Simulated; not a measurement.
Reaction (hydrogenolysis of a C–C bond): `CC(=O)C(C)C` + H₂ → `CC(C)C=O` + CH₄

Calculated with an electronic-structure code (gas phase, PBE0-D4/def2-TZVP geometries, no zero-point term in ΔE). CBS: MP2 limit from def2 TZ/QZ plus the TZ coupled-cluster correction, frozen cores. This one scheme is used for every species. DFT in def2-TZVPP. B3LYP here is the variant with VWN-RPA as its local correlation; programs differ in this. Each species was taken in one conformer, which may not be the lowest.

Question: Is it downhill or uphill in electronic energy at CCSD(T)/CBS, and by how much? (Estimate.)

Answer: the program gave: Downhill: ΔE = -0.45 eV.

Question: What do these levels give: B3LYP-D4, ωB97X-V, ωB97M-V, r2SCAN, B3LYP, HF/def2-TZVPP, MP2/def2-TZVPP, SCS-MP2/def2-TZVPP, CCSD(T)/def2-TZVPP, MP2/def2-QZVPP, SCS-MP2/def2-QZVPP, HF/CBS(def2)? (Best estimate.)

Answer: the program gave: B3LYP-D4 -0.49, ωB97X-V -0.46, ωB97M-V -0.46, r2SCAN -0.47, B3LYP -0.60, HF/def2-TZVPP -0.68, MP2/def2-TZVPP -0.43, SCS-MP2/def2-TZVPP -0.48, CCSD(T)/def2-TZVPP -0.47, MP2/def2-QZVPP -0.42, SCS-MP2/def2-QZVPP -0.47, HF/CBS(def2) -0.68 eV.

Largest T1 diagnostic among the species: 0.012.

The D4 term adds +0.11 eV with B3LYP and +0.06 eV with PBE0; it sums over pairs of atoms, weighted by their polarisabilities, and B3LYP, whose exchange is more repulsive, gets the larger term. In def2-TZVPP, CCSD(T) changes the Hartree–Fock value by +0.21 eV (the triples alone add +0.05 eV) and MP2 changes it by +0.25 eV.

Wall-clock times of runs on species here (2 to 16 atoms): B97M-V/def2-TZVPP single point (3 runs), 0.15 to 5.5 s each on 2 to 4 threads; MP2/def2-QZVPP single point (2 runs), 11 to 20 s each on 2 to 4 threads, plus one NVIDIA H100 GPU for one of the runs. They ran on AMD EPYC 7R13 or Intel Xeon Platinum 8375C (where recorded). Some hosts and some GPUs were shared, and the program was a development build.
